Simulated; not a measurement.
in.yaml

```yaml
crystal:
  periodic: [false, false, false]
  atoms:
    - {symbol: B, position_ang: [0.000000, 0.000000, 0.000000]}
    - {symbol: Li, position_ang: [0.000000, 0.000000, 8.512000]}
basis:
  gaussian: {orbitals: pcseg-2}
total_charge: 1
magnetization: {spin_polarized: false, initial_magnetization: 1}
correlation: {method: fci, electrons: outside_noble_gas}
scf: {lower_state_search: full}
output: {forces: true}
```

```sh
$ dft run in.yaml --threads 1 --pin off --events-out ev --progress --plain --max-ram 2393MiB
```

Log:

```
518 factors; integrals over basis functions are off by at most 1.3e-7 eV
mean field evaluation 1: about -864.0522 eV, gradient 6.2e0 eV
mean field evaluation 2: about -864.0549 eV, gradient 6.2e0 eV
mean field evaluation 4: about -864.1709 eV, gradient 3.8e0 eV
mean field evaluation 8: about -861.5709 eV, gradient 7.1e0 eV
mean field evaluation 16: about -864.2634 eV, gradient 3.0e-6 eV
mean field evaluation 32: about -864.2507 eV, gradient 1.5e-1 eV
mean field evaluation 64: about -864.2374 eV, gradient 2.0e-6 eV
mean field evaluation 96: about -864.1334 eV, gradient 4.5e0 eV
mean field -864.26339425 eV, -31.7610939201 hartree, gradient 3.0e-6 eV, S^2 0.750000; 10 other end points of the search recorded, 0 dependent functions left out
mean field evaluation 128: about -864.3578 eV, gradient 1.1e-4 eV
mean field evaluation 160: about -864.3331 eV, gradient 1.8e-3 eV
mean field evaluation 192: about -864.3331 eV, gradient 1.8e-4 eV
determinant -864.26339425 eV, -31.7610939201 hartree, with singles and doubles -866.09437427 eV, -31.8283811947 hartree
determinant -864.23743826 eV, -31.7601400549 hartree, with singles and doubles -866.07115654 eV, -31.8275279587 hartree
determinant -864.26339425 eV, -31.7610939201 hartree, with singles and doubles -866.03718011 eV, -31.8262793481 hartree
determinant -864.23743826 eV, -31.7601400549 hartree, with singles and doubles -866.01345269 eV, -31.8254073813 hartree
2 core orbitals not correlated: weight in the atoms' cores, before any rotation towards them, 1.000 or more for the frozen orbitals, at most 0.000 for the correlated occupied ones
reference -864.26339425 eV, -31.7610939201 hartree; 2, 1 occupied and 41, 42 virtual orbitals, 518 factors
state -866.08138629 eV, -31.8279038950 hartree
the calculation of the forces begins
Total energy: -866.08138629 eV, -31.8279038950 hartree
Atom 0 at     0.000000     0.000000     0.000000 Å, force     0.000000    -0.000000     0.007328 eV/Å
Atom 1 at     0.000000     0.000000     8.512000 Å, force    -0.000000     0.000000    -0.007328 eV/Å
Dipole moment:    -0.000000     0.000000     5.281646 e Å
```

Forces (eV/Å):
```
B    0.000  0.000  0.007
Li   0.000  0.000 -0.007
```

Ran on 1 thread of Arm Neoverse N1, shared host: 5.5 s wall, 0.24 GiB peak host memory.
